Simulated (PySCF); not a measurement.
# Substituent effects on chemical shifts

Parent skeleton `[cH:1]1[cH:2][cH:3][n:4][cH:5][cH:6]1`; one hydrogen on atom 2 is replaced by X. Hydrogens on one atom are averaged.

- shieldings: GIAO PBE0/pcSseg-1
- GFN2-xTB geometry
- code: PySCF 2.14
- one conformer, gas phase, fast rotation and ring inversion assumed for equivalent nuclei, relativity neglected

Referencing at the same level of theory: TMS for $^{13}$C and $^{1}$H; $^{15}$N vs NH3.

Parent (X = H): C1 141.4, C2 128.5, C3 156.1, N4 361.9, C5 156.1, C6 128.5, H(C1) 7.93, H(C3) 9.00, H(C5) 9.00 ppm. Effects are Δδ = δ(X) − δ(H), positive for deshielding.

Problem. Order these by the shift of N4, most shielded first.
A. X = C(S)CH3
B. X = NHSiH3
C. X = COCH3
D. X = F

Solution. A (-5.2 ppm), C (-3.4 ppm), B (+1.4 ppm), D (+7.3 ppm).

Problem. Order these by the shift of C5, most shielded first.
A. X = C(S)CH3
B. X = NHSiH3
C. X = CH=NMe
D. X = OCHO
E. X = F

Solution. B (-11.2 ppm), E (-5.0 ppm), D (-3.2 ppm), C (+1.5 ppm), A (+4.1 ppm).

Problem. Order these by the shift of H(C1), most shielded first.
A. X = SO3H
B. X = COCH3
C. X = C(S)CH3
D. X = F
E. X = NHSiH3

Solution. E (-0.97 ppm), D (-0.29 ppm), A (+0.50 ppm), B (+0.90 ppm), C (+1.17 ppm).

Experimental scales use liquid or dissolved standards, which lie at an offset from isolated NH3 (liquid NH3: subtract about 20 ppm). Unscaled 15N shifts of sp2 nitrogen come out 20 to 40 ppm too high even then.

Time and hardware: 10 timed runs behind this (PBE0/pcSseg-1 NMR shielding; inputs of 11 to 17 atoms) took 8 to 41 s of wall time each (median 28 s), on one thread (processor not recorded).
